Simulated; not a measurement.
Input (wB97M-V/def2-TZVPD):

Input:
```yaml
crystal:
  periodic: [false, false, false]
  atoms:
    - {symbol: C, position_ang: [-0.00108478, 0.01125913, 0.11444147]}
    - {symbol: C, position_ang: [-0.01259876, 0.13076463, 1.32913478]}
    - {symbol: C, position_ang: [0.01178222, -0.12228971, -1.24299295]}
    - {symbol: H, position_ang: [-0.02261568, 0.23473201, 2.38589352]}
    - {symbol: H, position_ang: [0.94544728, -0.15717806, -1.78780376]}
    - {symbol: H, position_ang: [-0.91142373, -0.19595820, -1.80158956]}
basis:
  gaussian:
    orbitals: def2-TZVPD
hamiltonian:
  xc: {name: wB97M-V}
magnetization: {spin_polarized: true, initial_magnetization: 1}
output: {forces: true}
```

End of the output:

```
mean field evaluation 2: about -3155.2812 eV, gradient 1.4e1 eV
mean field evaluation 4: about -3156.1743 eV, gradient 1.4e0 eV
mean field evaluation 8: about -3156.1954 eV, gradient 6.6e-2 eV
mean field evaluation 16: about -3156.1833 eV, gradient 1.2e-3 eV
mean field -3156.18331098 eV, -115.9875973406 hartree, gradient 3.9e-5 eV, S^2 0.774294; 0 other end points of the search recorded, 0 dependent functions left out
the calculation of the forces begins
reference -3156.18335169 eV, -115.9875988367 hartree; 11, 10 occupied and 127, 128 virtual orbitals, 675 factors
Total energy: -3156.18335169 eV, -115.9875988367 hartree
Atom 0 at    -0.001085     0.011259     0.114441 Å, force    -0.004401     0.045678     0.464283 eV/Å
Atom 1 at    -0.012599     0.130765     1.329135 Å, force     0.003023    -0.031377    -0.318922 eV/Å
Atom 2 at     0.011782    -0.122290    -1.242993 Å, force     0.002642    -0.027425    -0.278758 eV/Å
Atom 3 at    -0.022616     0.234732     2.385894 Å, force    -0.000262     0.002724     0.027683 eV/Å
Atom 4 at     0.945447    -0.157178    -1.787804 Å, force    -0.028997     0.004605     0.052646 eV/Å
Atom 5 at    -0.911424    -0.195958    -1.801590 Å, force     0.027995     0.005795     0.053069 eV/Å
Dipole moment:     0.000198    -0.002051    -0.020851 e Å
```
